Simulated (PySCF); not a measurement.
# One shape, several levels: triplet NaCl

Wanted: a comparison of 6 runs (U-wB97X-V/STO-6G, UM06-2X/STO-6G, UPBE/STO-6G, UMP2/STO-6G, NEVPT2(4,4)/STO-6G, ROCCSD(T)/STO-6G) of triplet NaCl. 

The results are computed with PySCF 2.14.0.

12 further runs of the same task are left out: 12 set aside as unsound or not needed.

## (1) The molecule

NaCl: 2 atoms, total charge 0, spin state triplet. SMILES of the parent species: `[Na][Cl]`. The shape is that of a PBE0-D4/def2-TZVP optimisation. That shape belongs to the parent species and isn't relaxed for this state.

Bond lengths: Na1–Cl2 2.358 Å.

## (2) The energy at U-wB97X-V/STO-6G (run 1)

Input file run.py:

```python
from pyscf import gto, dft

mol = gto.Mole()
mol.atom = '''
Na      -0.989600       0.304100      -0.517000
Cl       1.019100      -0.364200       0.521000
'''
mol.charge = 0
mol.spin = 2
mol.verbose = 3
mol.basis = 'sto-6g'
mol.max_memory = 1860
mol.build()

calc0 = dft.UKS(mol)
calc0.xc = 'wb97x-v'
calc0.grids.level = 5
calc0.conv_tol = 1e-10
calc0.nlcgrids.level = 1
calc0.kernel()
if not calc0.converged:
    calc0 = calc0.newton().run(calc0.mo_coeff, calc0.mo_occ)

energy = calc0.e_tot
print(f'total energy: {energy:.8f} hartree')
```

The run is started by

```
$ OMP_NUM_THREADS=1 python run.py
```

Output:

```text
WARN: HOMO 0.188667149921574 >= LUMO -0.535517328929469

WARN: HOMO 0.179671178642842 >= LUMO -0.0985756788727874

WARN: HOMO 0.170528409528165 >= LUMO -0.0963161004733397

WARN: HOMO 0.170255710079329 >= LUMO -0.095197621481006

WARN: HOMO 0.170285655130299 >= LUMO -0.0953534562132242

WARN: HOMO 0.170291166308024 >= LUMO -0.0953849996057381

WARN: HOMO 0.170292395902498 >= LUMO -0.0953896415640697

WARN: HOMO 0.170292374973513 >= LUMO -0.09538962273565

WARN: HOMO 0.170292388267018 >= LUMO -0.0953896439900154

converged SCF energy = -619.890175354643  <S^2> = 2.0001348  2S+1 = 3.0000899
total energy: -619.89017535 hartree
```

Run time: 8.7 s. Hardware: 1 thread of Arm Neoverse V1, shared host; peak memory 0.18 GiB.

## (3) The energy at UM06-2X/STO-6G (run 2)

Input file geometry.xyz:

```xyz
2
ClNa
Na    -0.989600     0.304100    -0.517000
Cl     1.019100    -0.364200     0.521000
```

Input file input.py:

```python
from pyscf import gto, dft

system = gto.M(
    atom='geometry.xyz',
    verbose=4,
    spin=2,
    charge=0,
    max_memory=1860,
    basis='sto-6g',
)

mf = dft.UKS(system, xc='m06-2x')
mf.grids.level = 5
mf.conv_tol = 1e-10
mf.kernel()
if not mf.converged:
    mf = mf.newton().run(mf.mo_coeff, mf.mo_occ)

e_final = mf.e_tot
print('E = %.10f Eh' % e_final)
```

The run is started by

```
$ OMP_NUM_THREADS=1 python input.py
```

Output:

```text
PySCF version 2.14.0

[INPUT] num. atoms = 2
[INPUT] num. electrons = 28
[INPUT] charge = 0
[INPUT] spin (= nelec alpha-beta = 2S) = 2
[INPUT] symmetry False subgroup None
[INPUT] Mole.unit = angstrom
[INPUT] Symbol           X                Y                Z      unit          X                Y                Z       unit  Magmom
[INPUT]  1 Na    -0.989600000000   0.304100000000  -0.517000000000 AA   -1.870072972870   0.574665714480  -0.976988406400 Bohr   0.0
[INPUT]  2 Cl     1.019100000000  -0.364200000000   0.521000000000 AA    1.925819893544  -0.688238254567   0.984547310898 Bohr   0.0

nuclear repulsion = 41.9707342851655
number of shells = 10
number of NR pGTOs = 108
number of NR cGTOs = 18
basis = sto-6g
ecp = {}

[... 34 lines left out ...]
[... the frontier-level lines of each cycle are left out ...]
[... 7 lines left out ...]
[... 11 lines left out ...]
[... 11 lines left out ...]
[... 11 lines left out ...]
[... 11 lines left out ...]
[... 5 lines left out ...]

cycle= 11 E= -619.918767716332  delta_E= 9.6e-10  |g|= 9.4e-06  |ddm|= 8.16e-05


cycle= 12 E= -619.918767717474  delta_E= -1.14e-09  |g|= 9.41e-06  |ddm|= 9.7e-05


cycle= 13 E= -619.918767717488  delta_E= -1.39e-11  |g|= 9.41e-06  |ddm|= 1.18e-06


Extra cycle  E= -619.918767718292  delta_E= -8.04e-10  |g|= 9.41e-06  |ddm|= 6.83e-05
converged SCF energy = -619.918767718292  <S^2> = 2.0001934  2S+1 = 3.0001289
E = -619.9187677183 Eh
```

Run time: 5.1 s. Hardware: 1 thread of Arm Neoverse V1, shared host; peak memory 0.19 GiB.

Runs 3 to 5 aren't shown in full; the table further down has their settings and results.

## (4) A single-point energy at ROCCSD(T)/STO-6G (run 6)

Input file calc.py:

```python
from pyscf import gto, cc

mol = gto.Mole()
mol.atom = 'Na -0.989600 0.304100 -0.517000; Cl 1.019100 -0.364200 0.521000'
mol.verbose = 3
mol.max_memory = 1860
mol.spin = 2
mol.charge = 0
mol.basis = 'sto-6g'
mol.build()

mf = mol.ROHF()
mf.conv_tol = 1e-10
mf.kernel()
if not mf.converged:
    mf = mf.newton().run(mf.mo_coeff, mf.mo_occ)

mycc = cc.CCSD(mf, frozen=6)
mycc.kernel()
e_t = mycc.ccsd_t()
etot = mycc.e_tot + e_t
print('E(%s) = %.9f' % ('CCSD(T)', etot))
```

The run is started by

```
$ OMP_NUM_THREADS=1 python calc.py
```

Output:

```text
converged SCF energy = -618.951035537422

WARN: RCCSD method does not support ROHF method. ROHF object is converted to UHF object and UCCSD method is called.

E(UCCSD) = -618.9933893499567  E_corr = -0.04235381253514722
UCCSD(T) correction = -0.00172386051846116
E(CCSD(T)) = -618.995113210
```

Wall time 1.1 s (1 thread of Arm Neoverse V1, shared host); peak memory 0.12 GiB.

## (5) Overview of the runs

```
run               level  nlc grid  integration grid  energy (Eh)  dipole moment (D) of the reference   ⟨S²⟩  wall time
  1    U-wB97X-V/STO-6G         1                 5  -619.890175                                1.19  2.000      8.7 s
  2      UM06-2X/STO-6G         –                 5  -619.918768                                1.24  2.000      5.1 s
  3         UPBE/STO-6G         –                 5  -619.643362                                1.19  2.000      2.2 s
  4         UMP2/STO-6G         –                 –  -618.991767                                1.26  2.000        1 s
  5  NEVPT2(4,4)/STO-6G         –                 –  -618.993618                                1.26      –      1.1 s
  6    ROCCSD(T)/STO-6G         –                 –  -618.995113                                1.26  2.000      1.1 s
```

## (6) Results

```
                                          quantity          value
                               run 6: total energy  -618.99511 Eh
       run 6: dipole moment (Hartree–Fock density)         1.26 D
run 6: correlation energy (6 core orbitals frozen)      -44.1 mEh
                             run 6: (T) correction      -1.72 mEh
          run 6: ⟨S²⟩ of the reference determinant          2.000
                              run 6: T1 diagnostic          0.005
```

**Reading.** Over runs 1, 2, 3 the dipole moment (its size) runs from 1.19 D (UPBE/STO-6G) to 1.24 D (UM06-2X/STO-6G). Totals of different functionals can't be ranked against each other. In runs 1, 2, 3, 4, 5, 6 the basis is minimal, so the values are rough. All runs together took 19 s, the longest 8.7 s.
